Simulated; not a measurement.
Stretching the S1–H2 bond and 1 like it together in H2S (SMILES S) (multiplicity 1 held, fragments rigid). Energies count from the point at 1.343 Å.
Geometry at that point (charge 0, multiplicity 1):
```xyz
3

S      0.000     0.103     0.000
H     -0.967    -0.828     0.000
H      0.973    -0.821     0.000
```

R- and RO- levels are restricted; in cc, def2 and unpolarised 6-31G sets they are followed outwards from rest. U- levels take the lowest unrestricted solution at each point, which mixes spins at long bonds. Full CI gives the lowest state of the spin. Levels need not reach the same state.

Correlated levels freeze the cores.

Run with Gaussian orbitals.

The comparison value is 132.01 kcal/mol (FCI/6-31G). Full CI is exact for the correlated electrons in its own basis alone.

Problem. Order these levels by the size of their error in the energy at R = 4.296 Å, against full CI in the same basis, smallest first: U-MP2/6-31G, R-SCS-MP2/6-31G, U-HF/6-31G, R-MP2/6-31G, R-HF/6-31G. Give each level's value less the comparison value.

Solution. U-MP2/6-31G (-6.76 kcal/mol), R-SCS-MP2/6-31G (-7.79 kcal/mol), R-MP2/6-31G (16.01 kcal/mol), U-HF/6-31G (-32.24 kcal/mol), R-HF/6-31G (215.72 kcal/mol)

Doubts at one or more of the structures used: a spin-contaminated determinant (U-MP2/6-31G, U-HF/6-31G); a restricted determinant that unrestricted orbitals would lower (R-SCS-MP2/6-31G, R-MP2/6-31G, R-HF/6-31G).
